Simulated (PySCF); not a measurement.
**CH3N (methanimine) at CISD/STO-6G**

What is the vertical ionisation energy of CH3N (methanimine) at CISD/STO-6G? Input form: a Python script.

Program for the calculation: PySCF 2.14.0.

8 further runs of the same task are left out: 8 set aside as unsound or not needed.

## (1) Starting point

CH3N: 5 atoms, total charge 0, spin state singlet. As SMILES, `C=N`. The coordinates come from a PBE0-D4/def2-TZVP relaxation.

Bond lengths: C1–N2 1.261 Å, C1–H3 1.096 Å, C1–H4 1.092 Å, N2–H5 1.021 Å. Angles: C1–N2–H5 111.0°, N2–C1–H3 124.9°, N2–C1–H4 118.8°, H3–C1–H4 116.3°.

## (2) The energy at CISD/STO-6G

File input.py:

```python
from pyscf import gto, scf, ci

mol = gto.M(
    atom=[
    ('C', (-0.037200, -0.386500, 0.038000)),
    ('N', (0.623200, 0.654300, -0.225900)),
    ('H', (-1.090200, -0.400600, 0.342700)),
    ('H', (0.457500, -1.356900, -0.036200)),
    ('H', (0.046700, 1.489800, -0.118600)),
],
    charge=0,
    max_memory=1860,
    basis='sto-6g',
    verbose=3,
)

mf = scf.RHF(mol)
mf.conv_tol = 1e-10
mf.kernel()
if not mf.converged:
    mf = mf.newton().run(mf.mo_coeff, mf.mo_occ)

cisd = ci.CISD(mf, frozen=2)
cisd.kernel()
energy = cisd.e_tot
print('Final energy', energy)
```

Started as:

```sh
$ OMP_NUM_THREADS=1 python input.py
```

The log of the run:

```text
converged SCF energy = -93.7268717216743
E(RCISD) = -93.87084846074828  E_corr = -0.143976739073941
Final energy -93.87084846074828
```

It took 0.56 s on 1 thread of Arm Neoverse V2, shared host; peak memory 0.1 GiB.

## (3) The doublet cation, same level

File job.py:

```python
from pyscf import gto, scf, ci

molecule = gto.Mole()
molecule.atom = '''
C     -0.070298    -0.730379     0.071810
N      1.177677     1.236448    -0.426889
H     -2.060179    -0.757024     0.647609
H      0.864550    -2.564169    -0.068408
H      0.088250     2.815314    -0.224122
'''
molecule.basis = 'sto-6g'
molecule.spin = 1
molecule.charge = 1
molecule.unit = 'bohr'
molecule.verbose = 3
molecule.max_memory = 1860
molecule.build()

hf = scf.UHF(molecule)
hf.conv_tol = 1e-10
hf.kernel()
if not hf.converged:
    hf = hf.newton().run(hf.mo_coeff, hf.mo_occ)

cisd = ci.CISD(hf, frozen=2)
cisd.kernel()
e_tot = cisd.e_tot
print(f'total energy: {e_tot:.8f} hartree')
```

Started as:

```sh
$ OMP_NUM_THREADS=1 python job.py
```

The log of the run:

```text
converged SCF energy = -93.4451501328052  <S^2> = 0.9807314  2S+1 = 2.2187667
E(UCISD) = -93.56826329669352  E_corr = -0.1231131638883522
total energy: -93.56826330 hartree
```

Run time: 0.62 s. Hardware: 1 thread of Arm Neoverse V2, shared host; peak memory 0.1 GiB.

## (4) What came out

Level: CISD/STO-6G, 2 core orbitals frozen.

| quantity | value |
| --- | --- |
| singlet CH3N: total energy | -93.87085 Eh |
| singlet CH3N: dipole moment (Hartree–Fock density) | 1.86 D |
| singlet CH3N: HOMO energy (Hartree–Fock orbitals) | -9.88 eV |
| singlet CH3N: LUMO energy (Hartree–Fock orbitals) | 7.93 eV |
| singlet CH3N: HOMO–LUMO gap (Hartree–Fock orbitals) | 17.80 eV |
| singlet CH3N: correlation energy (2 core orbitals frozen) | -144.0 mEh |
| doublet cation: total energy | -93.56826 Eh |
| doublet cation: HOMO energy (Hartree–Fock orbitals) (highest over α and β) | -21.25 eV |
| doublet cation: LUMO energy (Hartree–Fock orbitals) (lowest over α and β) | -5.81 eV |
| doublet cation: correlation energy (2 core orbitals frozen) | -123.1 mEh |
| doublet cation: ⟨S²⟩ of the reference determinant | 0.981 |
| vertical ionisation energy (to the doublet cation) | 8.234 eV |

In words: The vertical ionisation energy comes to 8.23 eV (794 kJ/mol). In a minimal basis such a difference can be off by several eV, whatever the method. Mulliken charges (singlet CH3N) of the mean-field density run from -0.30 on N2 to +0.17 on H5. ⟨S²⟩ (doublet cation) is 0.98 where a pure doublet has 0.75: the reference is spin-contaminated. Mulliken charges (doublet cation) of the mean-field density run from +0.03 on N2 to +0.38 on H5.
